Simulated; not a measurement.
# 1T (CdI2-type) TiSe₂: cohesive energy by level of theory

No measured value is used here.

| level (code) | value (eV/atom) | cell (Å³/atom) |
|---|---|---|
| LDA | 5.66 | 19.81 |
| PBE | 4.63 | 24.33 |
| PBEsol | [?] | 20.75 |
| HSE06 | 4.28 | 24.24 |

Problem. Fill in the missing entries.

Solution. 
- PBEsol, value (eV/atom): 5.09

LDA, PBE, PBEsol, HSE06: the cell comes from a level without a dispersion term, which matters for the spacing of layers, chains or molecules. The free Ti atom is a quintet (4 μB) under PBE, PBEsol and HSE06, while the real atom's ground state is a triplet; under LDA it has fractional occupations and a site moment of about 3.26 μB. The cohesive energies rest on these atomic states, and HSE06's is in doubt. Each level is taken at its own relaxed cell. Cutoffs and k meshes differ between the levels. The program's density-functional and Hartree–Fock values are scalar-relativistic unless marked +SOC, with PAW data made under PBE.
